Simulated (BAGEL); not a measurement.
# NEVPT2(8,5)/6-31G(d) (density fitting with qzvpp-jkfit, spherical functions) run of HCl (hydrogen chloride)

What is the vertical ionisation energy of HCl (hydrogen chloride) at NEVPT2(8,5)/6-31G* (density fitting with qzvpp-jkfit, spherical functions)? 

Program for the calculation: BAGEL 1.2.2.

8 further runs of the same task are left out: 8 set aside as unsound or not needed.

### 1 The system as given

HCl: 2 atoms, total charge 0, spin state singlet. SMILES: `Cl`. Geometry: relaxed at PBE0-D4/def2-TZVP.

Bond lengths: Cl1–H2 1.279 Å.

### 2 The energy at NEVPT2(8,5)/6-31G(d) (density fitting with qzvpp-jkfit, spherical functions)

Input file input.json:

```json
{ "bagel": [

{
  "title": "molecule",
  "basis": "6-31gs.json",
  "df_basis": "qzvpp-jkfit",
  "angstrom": true,
  "geometry": [
    { "atom": "Cl", "xyz": [       0.546000,      -0.178500,       0.280800 ] },
    { "atom": "H", "xyz": [      -0.546000,       0.178500,      -0.280800 ] }
  ]
},

{
  "title": "hf"
},

{
  "title": "nevpt2",
  "nstate": 1,
  "nact": 5,
  "nclosed": 5,
  "maxiter": 200,
  "natocc": true,
  "ncore": 5
},

{
  "title": "print",
  "file": "orbitals.molden",
  "orbitals": true
}

]}
```

The basis set 6-31G* is read from a file made from the Basis Set Exchange's data (not shown).

Command:

```
BAGEL_NUM_THREADS=1 BAGEL input.json > input.out
```

The log of the run:

```text
* using 1 threads per process

  ===============================================================
  ===============================================================

  *** Geometry ***

  { "atom" : "Cl", "xyz" : [      1.031790,     -0.337316,      0.530635 ] },
  { "atom" : "H", "xyz" : [     -1.031790,      0.337316,     -0.530635 ] },

  Number of auxiliary basis functions:      146

  Since a DF basis is specified, we compute 2- and 3-index integrals:
    o Being stored without compression. Storage requirement is 0.000 GB

  Number of basis functions:       20
  Number of electrons      :       18

    * METHOD: MOLECULE                             0.02

  *** RHF ***

  === Nuclear Repulsion ===
     7.0347769498

      * DIIS with orbital gradients will be used.

  === RHF iteration (6-31gs.json) ===
      0       -460.03508506          0.02068104           0.00
      1       -460.05655496          0.00489729           0.00
      2       -460.05807816          0.00145318           0.00
      3       -460.05820370          0.00018348           0.00
      4       -460.05820594          0.00003357           0.00
      5       -460.05820602          0.00000665           0.00
      6       -460.05820602          0.00000132           0.00
      7       -460.05820602          0.00000011           0.00
      8       -460.05820602          0.00000002           0.00
      9       -460.05820602          0.00000000           0.00
    * SCF iteration converged.

    * Permanent dipole moment:
           (    0.507455,    -0.165899,     0.260977) a.u.

    * METHOD: HF                                   0.03

    * freezing 5 orbitals
  ---------------------------
      CASSCF calculation
  ---------------------------

    * nstate   :      1
    * nclosed  :      5
    * nact     :      5
    * nvirt    :     10
  === CASSCF iteration (6-31gs.json) ===

    * Using the second-order algorithm

      0  0      -460.06529400     2.90e-03      0.00

      1  0      -460.07548278     1.64e-03      0.01

      2  0      -460.07634175     2.83e-04      0.01

      3  0      -460.07634891     2.41e-05      0.01

      4  0      -460.07634907     7.50e-06      0.01

      5  0      -460.07634910     3.97e-06      0.01

      6  0      -460.07634911     2.01e-06      0.01

      7  0      -460.07634911     9.98e-07      0.01

      8  0      -460.07634911     4.94e-07      0.01

      9  0      -460.07634911     2.45e-07      0.01

     10  0      -460.07634911     1.21e-07      0.01

     11  0      -460.07634911     5.99e-08      0.01

     12  0      -460.07634911     2.98e-08      0.01

     13  0      -460.07634911     1.47e-08      0.01

     14  0      -460.07634911     7.30e-09      0.01

    * Second-order optimization converged. *

     guess   0:   closed 1111.                open .....

  === FCI iteration ===

      0  0      -460.05788730     3.36e-02      0.00
      1  0      -460.07604876     3.84e-03      0.00
      2  0      -460.07633551     7.95e-04      0.00
      3  0      -460.07634905     6.83e-05      0.00
      4  0      -460.07634911     5.25e-06      0.00
      5  0      -460.07634911     3.92e-07      0.00
      6  0 *    -460.07634911     6.16e-15      0.00

     * ci vector, state   0, <S^2> = -0.0000
       2222.     0.9937467269
       222.2    -0.1084404484

  === DF-NEVPT2 calculation ===

    * 3-index integral transformation done
    * assembly done

      NEVPT2 correlation energy:   -0.1035494908      0.00

          (+0)      0.0000000000
          (+0)'     0.0000000000
          (+1)      0.0000000000
          (+1)'     0.0000000000
          (+2)      0.0000000000
          (-1)      0.0000000000
          (-1)'    -0.0244031404
          (-2)     -0.0791463504

      NEVPT2 total energy:       -460.1798985985

    * METHOD: NEVPT2                               0.12

    * METHOD: PRINT                                0.00

  ===============================================================
```

Run time: 0.32 s. Hardware: 1 thread of Arm Neoverse V2, shared host.

### 3 The doublet cation

Input file nevpt2.json:

```json
{ "bagel": [

{
  "title": "molecule",
  "basis": "6-31gs.json",
  "df_basis": "qzvpp-jkfit",
  "angstrom": "true",
  "geometry": [
    { "atom": "Cl", "xyz": [       0.546000,      -0.178500,       0.280800 ] },
    { "atom": "H", "xyz": [      -0.546000,       0.178500,      -0.280800 ] }
  ]
},

{ "title": "hf", "charge": 2 },

{ "title": "casscf", "nstate": 1, "nact": 5, "nclosed": 5, "charge": 1, "nspin": 1, "maxiter": 200, "natocc": "true" },

{
  "title": "nevpt2",
  "nstate": 1,
  "nact": 5,
  "nclosed": 5,
  "charge": 1,
  "nspin": 1,
  "maxiter": 200,
  "natocc": "true",
  "ncore": 5
},

{ "title": "print", "file": "orbitals.molden", "orbitals": "true" }

]}
```

The basis set 6-31G* is read from a file made from the Basis Set Exchange's data (not shown).

Command:

```
BAGEL_NUM_THREADS=1 BAGEL nevpt2.json > nevpt2.out
```

The log of the run:

```text
* using 1 threads per process

  ===============================================================
  ===============================================================

  *** Geometry ***

  { "atom" : "Cl", "xyz" : [      1.031790,     -0.337316,      0.530635 ] },
  { "atom" : "H", "xyz" : [     -1.031790,      0.337316,     -0.530635 ] },

  Number of auxiliary basis functions:      146

  Since a DF basis is specified, we compute 2- and 3-index integrals:
    o Being stored without compression. Storage requirement is 0.000 GB

  Number of basis functions:       20
  Number of electrons      :       18

    * METHOD: MOLECULE                             0.02

  *** RHF ***

  === Nuclear Repulsion ===
     7.0347769498

      * DIIS with orbital gradients will be used.

  === RHF iteration (6-31gs.json) ===
      0       -458.62155403          0.03453090           0.00
      1       -458.72367909          0.00505272           0.00
      2       -458.72476746          0.00090119           0.00
      3       -458.72481909          0.00018975           0.00
      4       -458.72482133          0.00002326           0.00
      5       -458.72482136          0.00000280           0.00
      6       -458.72482137          0.00000033           0.00
      7       -458.72482137          0.00000002           0.00
      8       -458.72482137          0.00000000           0.00
    * SCF iteration converged.

    * Permanent dipole moment:
           (    0.702590,    -0.229693,     0.361332) a.u.

    * METHOD: HF                                   0.03

  ---------------------------
      CASSCF calculation
  ---------------------------

    * nstate   :      1
    * nclosed  :      5
    * nact     :      5
    * nvirt    :     10
  === CASSCF iteration (6-31gs.json) ===

    * Using the second-order algorithm

      0  0      -459.62320725     3.62e-02      0.00

      1  0      -459.64620928     2.69e-03      0.01

      2  0      -459.64683992     2.94e-04      0.01

      3  0      -459.64685211     8.08e-05      0.01

      4  0      -459.64685500     3.92e-05      0.01

      5  0      -459.64685597     2.27e-05      0.01

      6  0      -459.64685633     1.38e-05      0.01

      7  0      -459.64685646     8.43e-06      0.01

      8  0      -459.64685651     5.18e-06      0.01

      9  0      -459.64685653     3.19e-06      0.01

     10  0      -459.64685654     1.96e-06      0.01

     11  0      -459.64685654     1.21e-06      0.01

     12  0      -459.64685654     7.45e-07      0.01

     13  0      -459.64685654     4.58e-07      0.01

     14  0      -459.64685654     2.82e-07      0.01

     15  0      -459.64685654     1.74e-07      0.01

     16  0      -459.64685654     1.07e-07      0.01

     17  0      -459.64685654     6.60e-08      0.01

     18  0      -459.64685654     4.06e-08      0.01

     19  0      -459.64685654     2.50e-08      0.01

     20  0      -459.64685654     1.54e-08      0.01

     21  0      -459.64685654     9.51e-09      0.01

    * Second-order optimization converged. *

     guess   0:   closed 111..                open ...1.

  === FCI iteration ===

      0  0      -459.62720573     2.43e-02      0.00
      1  0      -459.64662956     2.41e-03      0.00
      2  0      -459.64684500     5.13e-04      0.00
      3  0      -459.64685647     4.15e-05      0.00
      4  0      -459.64685654     6.58e-06      0.00
      5  0      -459.64685654     8.32e-07      0.00
      6  0      -459.64685654     3.19e-08      0.00
      7  0      -459.64685654     2.77e-09      0.00
      8  0      -459.64685654     1.87e-10      0.00
      9  0 *    -459.64685654     5.41e-15      0.00

     * ci vector, state   0, <S^2> = 0.7500
       222a.    -0.9932344545
       22.a2    -0.0994450608

    * METHOD: CASSCF                               0.14

    * freezing 5 orbitals

  === DF-NEVPT2 calculation ===

    * 3-index integral transformation done
    * assembly done

      NEVPT2 correlation energy:   -0.0893566440      0.00

          (+0)      0.0000000000
          (+0)'     0.0000000000
          (+1)      0.0000000000
          (+1)'     0.0000000000
          (+2)      0.0000000000
          (-1)      0.0000000000
          (-1)'    -0.0357509091
          (-2)     -0.0536057349

      NEVPT2 total energy:       -459.7362131844

    * METHOD: NEVPT2                               0.03

    * METHOD: PRINT                                0.00

  ===============================================================
```

It took 0.36 s on 1 thread of Arm Neoverse V2, shared host.

### 4 What came out

At NEVPT2(8,5)/6-31G* (density fitting with qzvpp-jkfit, spherical functions), 5 core orbitals frozen:

```
                                          quantity          value
                         singlet HCl: total energy  -460.17990 Eh
                      doublet cation: total energy  -459.73621 Eh
vertical ionisation energy (to the doublet cation)      12.073 eV
```

**Reading.** Removing an electron at fixed nuclei costs 12.07 eV (1165 kJ/mol).
